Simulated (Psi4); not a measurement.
**H3O+ (oxonium): HSE06/aug-cc-pVTZ**

What is the energy change on altering one bond length of H3O+ (oxonium) at HSE06/aug-cc-pVTZ? 

The results are computed with Psi4 1.11.

## 1. The molecule

H3O+ has 4 atoms, charge +1, and is taken as a singlet. As SMILES, `[OH3+]`. Geometry: relaxed at PBE0-D4/def2-TZVP.

Bond lengths: O1–H2 0.978 Å, O1–H3 0.978 Å, O1–H4 0.978 Å. Angles: H2–O1–H3 113.0°, H2–O1–H4 113.0°, H3–O1–H4 113.0°.

## 2. Energy and gradient at HSE06/aug-cc-pVTZ

input.dat

```
memory 2.2 GB

molecule {
  1 1
  O      0.34387346    -0.10714747    -0.09970195
  H      0.41396340     1.73560006     0.02861045
  H     -0.77269012    -0.69596723    -1.45013803
  H      0.01485325    -0.93248536     1.52126732
  units bohr
  symmetry c1
}

set globals {
  basis aug-cc-pVTZ
  reference rks
  puream true
  e_convergence 1e-09
  d_convergence 1e-08
  scf_type pk
  dft_radial_points 99
  dft_spherical_points 590
}

result, w = gradient('hse06', return_wfn=True)
oeprop(w, 'WIBERG_LOWDIN_INDICES', 'QUADRUPOLE', 'LOWDIN_CHARGES', title='HSE06')
print_variables()
```

Launch:

```bash
psi4 input.dat output.dat -n 1
```

output.dat:

```text
[...]
  Running in c1 symmetry.
[...]
  Nuclear repulsion =   13.956307389084099
[...]
  Multiplicity = 1
[...]
  Nalpha       = 5
  Nbeta        = 5
[...]
    Number of basis functions: 115
[...]
   @RKS iter   1:   -76.58056270907257    1.49617e-01   4.51362e-03 ADIIS/DIIS
[...]
   @RKS iter   7:   -76.66198213609746   -2.30955e-10   7.81988e-09 DIIS
[...]
    Orbital Energies [Eh]
    ---------------------
    Doubly Occupied:
       1A    -19.628630     2A     -1.464268     3A     -0.940610
       4A     -0.940580     5A     -0.744555
[...]
  @RKS Final Energy:   -76.66198213609746
   => Energetics <=
    Nuclear Repulsion Energy =             13.9563073890840990
    One-Electron Energy =                -128.5884593643232563
    Two-Electron Energy =                  45.2137543592417472
    DFT Exchange-Correlation Energy =      -7.2435845201000646
    Empirical Dispersion Energy =           0.0000000000000000
    VV10 Nonlocal Energy =                  0.0000000000000000
    Total Energy =                        -76.6619821360974640
[...]
  -Total Gradient:
     Atom            X                  Y                   Z
    ------   -----------------  -----------------  -----------------
       1       -0.000252198930     0.000089948885     0.000071586171
       2        0.000495740530     0.001289864922    -0.000015860714
       3       -0.000431014264    -0.000607298786    -0.001162918711
       4        0.000176630439    -0.000769120402     0.001110550128
[...]
 Multipole Moments:
 ------------------------------------------------------------------------------------
     Multipole            Electronic (a.u.)      Nuclear  (a.u.)        Total (a.u.)
 ------------------------------------------------------------------------------------
 L = 1.  Multiply by 2.5417464519 to convert [e a0] to [Debye]
 Dipole X            :          0.0248842           -0.5737000           -0.5488158
 Dipole Y            :         -0.0077277            0.1787591            0.1710314
 Dipole Z            :         -0.0072383            0.1663531            0.1591149
 Magnitude           :                                                    0.5964629
 L = 2.  Multiply by 1.3450342976 to convert [e a0^2] to [Debye ang]
 Quadrupole XX       :         -5.3500766            1.2178037           -4.1322729
 Quadrupole XY       :         -0.3815947            1.1024355            0.7208408
[...]
```

Wall time 32 s (1 thread of AMD EPYC 7R43 (Zen 3), shared host); peak memory 0.91 GiB.

## 3. The distorted shape: the energy at HSE06/aug-cc-pVTZ

job.json

```json
{
 "schema_name": "qcschema_input",
 "schema_version": 1,
 "molecule": {
  "schema_name": "qcschema_molecule",
  "schema_version": 2,
  "symbols": ["O", "H", "H", "H"],
  "geometry": [0.51131643, -0.01884624, 0.10281433, 0.58140637, 1.82390129, 0.23112673, -0.77269012, -0.69596723, -1.45013803, 0.18229621, -0.84418412, 1.7237836],
  "molecular_charge": 1,
  "molecular_multiplicity": 1,
  "fix_symmetry": "c1",
  "fix_com": true,
  "fix_orientation": true
 },
 "driver": "energy",
 "model": {
  "method": "hse06",
  "basis": "aug-cc-pVTZ"
 },
 "keywords": {
  "puream": true,
  "e_convergence": 1e-09,
  "d_convergence": 1e-08,
  "scf_type": "pk",
  "dft_radial_points": 99,
  "dft_spherical_points": 590,
  "scf_properties": ["DIPOLE", "MAYER_INDICES", "LOWDIN_CHARGES"]
 }
}
```

Launch:

```bash
psi4 --qcschema job.json -n 1 --memory 2200MB
```

stdout:

```text
[...]
  Running in c1 symmetry.
[...]
  Nuclear repulsion =   13.346052389774892
[...]
  Multiplicity = 1
[...]
  Nalpha       = 5
  Nbeta        = 5
[...]
    Number of basis functions: 115
[...]
   @RKS iter   1:   -76.56538704364449    1.09253e-01   4.45248e-03 DIIS/ADIIS
[...]
   @RKS iter   8:   -76.64822902353279   -3.33529e-11   9.01595e-09 DIIS
[...]
    Orbital Energies [Eh]
    ---------------------
    Doubly Occupied:
       1A    -19.623066     2A     -1.434625     3A     -0.926919
       4A     -0.893614     5A     -0.729081
[...]
  @RKS Final Energy:   -76.64822902353279
   => Energetics <=
    Nuclear Repulsion Energy =             13.3460523897748917
    One-Electron Energy =                -127.5907508193389219
    Two-Electron Energy =                  44.8001710048095987
    DFT Exchange-Correlation Energy =      -7.2037015987783697
    Empirical Dispersion Energy =           0.0000000000000000
    VV10 Nonlocal Energy =                  0.0000000000000000
    Total Energy =                        -76.6482290235327923
[...]
 Multipole Moments:
 ------------------------------------------------------------------------------------
     Multipole            Electronic (a.u.)      Nuclear  (a.u.)        Total (a.u.)
 ------------------------------------------------------------------------------------
 L = 1.  Multiply by 2.5417464519 to convert [e a0] to [Debye]
 Dipole X            :         -4.2862432            4.0815439           -0.2046993
 Dipole Y            :         -0.0177711            0.1329800            0.1152089
 Dipole Z            :         -1.1760656            1.3272869            0.1512214
 Magnitude           :                                                    0.2793614
[...]
```

The result, in JSON:

```text
{
 "driver": "energy",
 "model": {
  "method": "hse06",
  "basis": "aug-cc-pVTZ"
 },
 "success": true,
 "return_result": -76.64822902353279,
 "properties": {
  "calcinfo_nbasis": 115,
  "calcinfo_nmo": 115,
  "calcinfo_nalpha": 5,
  "calcinfo_nbeta": 5,
  "calcinfo_natom": 4,
  "nuclear_repulsion_energy": 13.346052389774892,
  "return_energy": -76.64822902353279,
  "scf_one_electron_energy": -127.59075081933892,
  "scf_two_electron_energy": 44.8001710048096,
  "scf_xc_energy": -7.20370159877837,
  "scf_dipole_moment": [-0.20469931315351708, 0.11520887096391348, 0.15122136877666548],
  "scf_total_energy": -76.64822902353279,
  "scf_iterations": 8
 }
}
```

Run time: 21 s. Hardware: 1 thread of AMD EPYC 7R43 (Zen 3), shared host; peak memory 0.93 GiB.

## 4. Summary of results

Level: HSE06/aug-cc-pVTZ.

| quantity | value |
| --- | --- |
| first shape: total energy | -76.66198 Eh |
| first shape: HOMO energy | -20.26 eV |
| first shape: LUMO energy | -7.55 eV |
| first shape: HOMO–LUMO gap | 12.71 eV |
| first shape: largest force on an atom | 0.071 eV/Å |
| distorted shape: total energy | -76.64823 Eh |
| distorted shape: HOMO energy | -19.84 eV |
| distorted shape: LUMO energy | -8.20 eV |
| distorted shape: HOMO–LUMO gap | 11.64 eV |
| energy change with the O1–H3 bond stretched from 0.978 to 1.125 Å | 0.374 eV |

With the O1–H3 bond stretched from 0.978 to 1.125 Å the energy rises by 0.37 eV (8.6 kcal/mol). The first shape isn't relaxed at this level, so the change isn't measured from a minimum.
